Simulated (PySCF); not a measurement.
# N2H (dinitrogen monohydride): UB2PLYP/STO-3G

Aim: the energy change on altering one bond length of N2H (dinitrogen monohydride) at UB2PLYP/STO-3G, from 2 runs. Input form: a Python script.

Program for the calculation: PySCF 2.14.0.

10 further runs of the same task are left out: 10 set aside as unsound or not needed.

### Step 1. The system as given

N2H: 3 atoms, total charge 0, spin state doublet. As SMILES, `[N]=N`. The shape is that of a GFN2-xTB optimisation.

Bond lengths: N1–N2 1.164 Å, N2–H3 1.037 Å. Angles: N1–N2–H3 124.8°.

### Step 2. The energy at UB2PLYP/STO-3G

start.xyz reads:

```xyz
3

N      0.715210    -0.640440     0.325220
N     -0.243160    -0.185380    -0.152740
H     -0.472040     0.825820    -0.172480
```

run.py reads:

```python
from pyscf import gto, dft, mp

mol = gto.Mole()
mol.atom = 'start.xyz'
mol.spin = 1
mol.verbose = 3
mol.basis = 'sto-3g'
mol.max_memory = 1860
mol.charge = 0
mol.build()

mf = dft.UKS(mol, xc='0.53*HF + 0.47*B88, 0.73*LYP')
mf.grids.level = 5
mf.conv_tol = 1e-10
mf.kernel()
if not mf.converged:
    mf = mf.newton().run(mf.mo_coeff, mf.mo_occ)

pt = mp.MP2(mf, frozen=2).run()
e_tot = mf.e_tot + 0.27 * pt.e_corr
print('PT2 part  %.8f' % (0.27 * pt.e_corr))
print(f'total energy: {e_tot:.8f} hartree')
```

Started as:

```
$ OMP_NUM_THREADS=1 python run.py
```

The log of the run:

```text
WARN: HOMO -0.0392558881390217 >= LUMO -0.0392558881390223

converged SCF energy = -108.35745620428  <S^2> = 0.75776905  2S+1 = 2.007754
E(UMP2) = -108.51243004987  E_corr = -0.154973845589953
E(SCS-UMP2) = -108.511577817399  E_corr = -0.154121613118209
PT2 part  -0.04184294
total energy: -108.39929914 hartree
```

Run time: 2.4 s. Hardware: 1 thread of Arm Neoverse V1, shared host; peak memory 0.17 GiB.

### Step 3. The distorted shape, same level

input.xyz reads:

```xyz
3
HN2
N      0.898305    -1.449360     0.341011
N     -0.060065    -0.994300    -0.136949
H     -0.472040     0.825820    -0.172480
```

run.py reads:

```python
from pyscf import gto, dft, mp

system = gto.M(
    atom='input.xyz',
    charge=0,
    basis='sto-3g',
    spin=1,
    max_memory=1860,
    verbose=3,
)

ks = dft.UKS(system)
ks.xc = '0.53*HF + 0.47*B88, 0.73*LYP'
ks.conv_tol = 1e-10
ks.grids.level = 5
ks.kernel()
if not ks.converged:
    ks = ks.newton().run(ks.mo_coeff, ks.mo_occ)

pt = mp.MP2(ks, frozen=2).run()
energy = ks.e_tot + 0.27 * pt.e_corr
print('PT2 part  %.8f' % (0.27 * pt.e_corr))
print('E = %.10f Eh' % energy)
```

Started as:

```
$ OMP_NUM_THREADS=1 python run.py
```

The log of the run:

```text
converged SCF energy = -108.331152816771  <S^2> = 0.76693945  2S+1 = 2.0168683
E(UMP2) = -108.563566964256  E_corr = -0.232414147484777
E(SCS-UMP2) = -108.556458558514  E_corr = -0.225305741742506
PT2 part  -0.06275182
E = -108.3939046366 Eh
```

It took 2.5 s on 1 thread of Arm Neoverse V1, shared host; peak memory 0.17 GiB.

### Step 4. Outcome

At UB2PLYP/STO-3G, 2 core orbitals frozen:

| quantity | value |
| --- | --- |
| first shape: total energy | -108.39930 Eh |
| first shape: dipole moment (SCF part) | 1.93 D |
| first shape: HOMO energy (SCF part's orbitals) (highest over α and β) | -5.34 eV |
| first shape: LUMO energy (SCF part's orbitals) (lowest over α and β) | 3.72 eV |
| first shape: ⟨S²⟩ | 0.758 |
| distorted shape: total energy | -108.39390 Eh |
| distorted shape: dipole moment (SCF part) | 0.12 D |
| distorted shape: HOMO energy (SCF part's orbitals) (highest over α and β) | -7.60 eV |
| distorted shape: LUMO energy (SCF part's orbitals) (lowest over α and β) | 2.58 eV |
| distorted shape: ⟨S²⟩ | 0.767 |
| energy change with the N2–H3 bond stretched from 1.037 to 1.867 Å | 0.147 eV |

**Reading.** With the N2–H3 bond stretched from 1.037 to 1.867 Å the energy rises by 0.15 eV (3.4 kcal/mol). The first shape isn't relaxed at this level, so the change isn't measured from a minimum. The minimal basis adds a large error of its own. Mulliken charges (first shape) run from -0.18 on N2 to +0.21 on H3.
